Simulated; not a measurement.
# CH4SSi: ladder of basis sets in Python

How does the energy of CH4SSi converge with the basis? The task is a ladder of basis sets, for CH4SSi. SMILES: C[Si]S.

Program: the Python package of the program. The levels of theory stand in the script. These are calculated values, not measurements.

## (1) The structure

Bond lengths: C1–Si2 1.785 Å, Si2–S3 2.133 Å, C1–H4 1.049 Å, C1–H5 1.116 Å, C1–H6 1.158 Å, S3–H7 1.388 Å. Angles: C1–Si2–S3 107.2°, Si2–C1–H4 114.0°, Si2–C1–H5 115.0°, Si2–C1–H6 112.1°, H4–C1–H5 104.5°, H4–C1–H6 107.2°, H5–C1–H6 103.0°, Si2–S3–H7 98.0°.

Input file ch4ssi.xyz:

```xyz
7

C    -0.86010    0.60700   -0.24130
Si    0.30200   -0.05540    0.94070
S     1.62350   -1.34220   -0.12990
H    -1.41610   -0.12410   -0.74730
H    -0.40790    1.22640   -1.05240
H    -1.61560    1.33330    0.25080
H     2.43540   -1.71300    0.93360
```

## (2) Script

Input file basis_ch4ssi.py:

```python
import dft


def main() -> None:
    geometry = dft.Crystal.molecule_from_extxyz("ch4ssi.xyz")

    calc = geometry.calculation().correlation("mp2")

    energies = {}
    for basis in ["cc-pVDZ", "cc-pVTZ"]:
        rep = calc.basis(gaussian=basis).run(threads=1).report
        size = rep["n_frozen"] + rep["n_occupied"][0] + rep["n_virtual"][0]
        energies[basis] = (rep["reference_energy_ev"] / 27.211386246, rep["free_energy_ev"] / 27.211386246)
        print(f"{basis:14s} {size:4d} orbitals  reference {energies[basis][0]:14.6f} Ha  total {energies[basis][1]:14.6f} Ha")

    small, large = (energies[b][1] - energies[b][0] for b in ("cc-pVDZ", "cc-pVTZ"))
    limit = (3 ** 3 * large - 2 ** 3 * small) / (3 ** 3 - 2 ** 3)
    print(f"correlation energy: {small:.6f} and {large:.6f} Ha, extrapolated {limit:.6f} Ha")
    print(f"share caught by the larger set: {100 * large / limit:.1f} %")


if __name__ == "__main__":
    main()
```

## (3) The calls as engine input

The package turns the script's settings into the engine's input (first run):

```yaml
crystal:
  periodic: [false, false, false]
  atoms:
    - { symbol: C, position_ang: [-0.8601, 0.607, -0.2413] }
    - { symbol: Si, position_ang: [0.302, -0.0554, 0.9407] }
    - { symbol: S, position_ang: [1.6235, -1.3422, -0.1299] }
    - { symbol: H, position_ang: [-1.4161, -0.1241, -0.7473] }
    - { symbol: H, position_ang: [-0.4079, 1.2264, -1.0524] }
    - { symbol: H, position_ang: [-1.6156, 1.3333, 0.2508] }
    - { symbol: H, position_ang: [2.4354, -1.713, 0.9336] }
basis:
  gaussian:
    orbitals: cc-pVDZ
correlation:
  method: mp2
```

## (4) The run

On the command line:

```bash
$ python basis_ch4ssi.py
```

The log of the run:

```text
cc-pVDZ          70 orbitals  reference    -726.642632 Ha  total    -727.005192 Ha
cc-pVTZ         154 orbitals  reference    -726.686088 Ha  total    -727.145314 Ha
correlation energy: -0.362560 and -0.459226 Ha, extrapolated -0.499928 Ha
share caught by the larger set: 91.9 %
```

Wall time 4.1 s (1 thread of Arm Neoverse V1, shared host); peak memory 0.31 GiB.

## (5) What changed from run to run

The engine's inputs for the other runs:

Run 2, against run 1:

```diff
@@ -13 +13 @@
-    orbitals: cc-pVDZ
+    orbitals: cc-pVTZ
```

## (6) Run by run

One row for each of the 2 runs:

| run | basis | energy (eV) | iterations in all | CPU time (s) |
| --- | --- | --- | --- | --- |
| 1 | cc-pVDZ | -19782.8191 | 16 | 0.74 |
| 2 | cc-pVTZ | -19786.6320 | 20 | 2.9 |

Correlation energies (total less mean field):

```csv
basis,correlation (eV),share of the last,miss against the last (eV),CPU time (s)
cc-pVDZ,-9.866,79.0 %,+2.630,0.74
cc-pVTZ,-12.496,100.0 %,+0.000,2.9
```

## (7) What came out

| quantity | value |
| --- | --- |
| extrapolated correlation energy | -0.499928 Ha |
| runs compared | 2 |
| correlation energy, last run | -12.496 eV |

**Reading.** Against cc-pVDZ: cc-pVTZ -140.1 mHa. The last step alone is -140.12 mHa. From the first set to the last the time grows from 0.7 to 2.9 s. Caveats:
- The drop along the ladder measures the basis error, and is no property of the molecule.
- The geometry is a force-field or estimated start, not a minimum of this method, and the last set is no limit. Much of the fall in a total is atomic energy, which cancels in bond and reaction energies.
- Inner cores stay frozen, so this is valence correlation.
- For Al to Cl the sets with a tight d function, cc-pV(X+d)Z, are usual.
- An extrapolation from small basis sets is rough.
